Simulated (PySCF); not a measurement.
**NCO (nco radical): U-r2SCAN/STO-3G**

What is the energy change on altering one bond length of NCO (nco radical) at U-r2SCAN/STO-3G? Input form: a Python script.

The calculation is run with PySCF 2.14.0.

### 1 The system as given

The species is NCO (3 atoms), meant as a doublet with charge 0. As SMILES, `[N]=C=O`. The coordinates come from a PBE0-D4/def2-TZVP relaxation.

Bond lengths: N1–C2 1.222 Å, C2–O3 1.171 Å. Angles: N1–C2–O3 180.0°.

### 2 The energy at U-r2SCAN/STO-3G

start.xyz

```xyz
3

N      0.968200     0.423100     0.579200
C     -0.013800    -0.006000    -0.008300
O     -0.954400    -0.417100    -0.571000
```

input.py

```python
from pyscf import gto, dft

molecule = gto.M(
    atom='start.xyz',
    spin=1,
    max_memory=1860,
    basis='sto-3g',
    verbose=4,
)

myscf = dft.UKS(molecule)
myscf.xc = 'r2scan'
myscf.grids.level = 5
myscf.conv_tol = 1e-10
myscf.kernel()
if not myscf.converged:
    myscf = myscf.newton().run(myscf.mo_coeff, myscf.mo_occ)

etot = myscf.e_tot
print('Final energy', etot)
```

Run with:

```sh
OMP_NUM_THREADS=1 python input.py
```

Output:

```text
PySCF version 2.14.0

[INPUT] num. atoms = 3
[INPUT] num. electrons = 21
[INPUT] charge = 0
[INPUT] spin (= nelec alpha-beta = 2S) = 1
[INPUT] symmetry False subgroup None
[INPUT] Mole.unit = angstrom
[INPUT] Symbol           X                Y                Z      unit          X                Y                Z       unit  Magmom
[INPUT]  1 N      0.968200000000   0.423100000000   0.579200000000 AA    1.829632833804   0.799543123303   1.094529371348 Bohr   0.0
[INPUT]  2 C     -0.013800000000  -0.006000000000  -0.008300000000 AA   -0.026078220519  -0.011338356747  -0.015684726834 Bohr   0.0
[INPUT]  3 O     -0.954400000000  -0.417100000000  -0.571000000000 AA   -1.803554613285  -0.788204766556  -1.079033617127 Bohr   0.0

nuclear repulsion = 52.2688804808334
number of shells = 9
number of NR pGTOs = 45
number of NR cGTOs = 15
basis = sto-3g
ecp = {}

[... 36 lines left out ...]
WARN: beta  nocc = 10  HOMO -0.258224864427072 >= LUMO -0.258224755900842
[... 46 lines left out ...]
converged SCF energy = -165.689063609651  <S^2> = 0.76590303  2S+1 = 2.0158403
Final energy -165.68906360965082
```

It took 4.5 s on 1 thread of Intel Xeon Platinum 8488C (Sapphire Rapids), shared host; peak memory 0.2 GiB.

### 3 The distorted shape at the same level

job.py

```python
from pyscf import gto, dft

mol = gto.M(
    atom='''
N      3.314145     1.448224     1.982667
C     -0.026078    -0.011338    -0.015685
O     -1.803555    -0.788205    -1.079034
''',
    max_memory=1860,
    spin=1,
    verbose=4,
    basis='sto-3g',
    unit='bohr',
)

ks = dft.UKS(mol)
ks.xc = 'r2scan'
ks.conv_tol = 1e-10
ks.grids.level = 5
ks.kernel()
if not ks.converged:
    ks = ks.newton().run(ks.mo_coeff, ks.mo_occ)

e_final = ks.e_tot
print('E(%s) = %.9f' % ('R2SCAN', e_final))
```

Run with:

```sh
OMP_NUM_THREADS=1 python job.py
```

Output:

```text
PySCF version 2.14.0

[INPUT] num. atoms = 3
[INPUT] num. electrons = 21
[INPUT] charge = 0
[INPUT] spin (= nelec alpha-beta = 2S) = 1
[INPUT] symmetry False subgroup None
[INPUT] Mole.unit = bohr
[INPUT] Symbol           X                Y                Z      unit          X                Y                Z       unit  Magmom
[INPUT]  1 N      1.753770007684   0.766367137107   1.049182193243 AA    3.314145000000   1.448224000000   1.982667000000 Bohr   0.0
[INPUT]  2 C     -0.013799883306  -0.005999811217  -0.008300144553 AA   -0.026078000000  -0.011338000000  -0.015685000000 Bohr   0.0
[INPUT]  3 O     -0.954400204641  -0.417100123533  -0.571000202608 AA   -1.803555000000  -0.788205000000  -1.079034000000 Bohr   0.0

nuclear repulsion = 40.5939634501411
number of shells = 9
number of NR pGTOs = 45
number of NR cGTOs = 15
basis = sto-3g
ecp = {}

[... 36 lines left out ...]
WARN: beta  nocc = 10  HOMO -0.161181008649868 >= LUMO -0.161180916866327
[... 138 lines left out ...]
converged SCF energy = -165.513014744916  <S^2> = 0.79177265  2S+1 = 2.0413453
E(R2SCAN) = -165.513014745
```

It took 11 s on 1 thread of Intel Xeon Platinum 8488C (Sapphire Rapids), shared host; peak memory 0.2 GiB.

### 4 Results

Level: U-r2SCAN/STO-3G.

```
                                                         quantity          value
                                        first shape: total energy  -165.68906 Eh
                                       first shape: dipole moment         1.09 D
                  first shape: HOMO energy (highest over α and β)       -4.90 eV
                   first shape: LUMO energy (lowest over α and β)       -3.82 eV
                                                first shape: ⟨S²⟩          0.766
                                    distorted shape: total energy  -165.51301 Eh
                                   distorted shape: dipole moment         1.11 D
              distorted shape: HOMO energy (highest over α and β)       -0.97 eV
                                            distorted shape: ⟨S²⟩          0.792
energy change with the N1–C2 bond stretched from 1.222 to 2.200 Å       4.791 eV
```

**Reading.** With the N1–C2 bond stretched from 1.222 to 2.200 Å the energy rises by 4.79 eV (462 kJ/mol). The first shape isn't relaxed at this level, so the change isn't measured from a minimum. The minimal basis adds a large error of its own. Mulliken charges (first shape) run from -0.14 on N1 to +0.22 on C2; they depend strongly on the basis. Mulliken charges (distorted shape) run from -0.09 on O3 to +0.15 on C2.
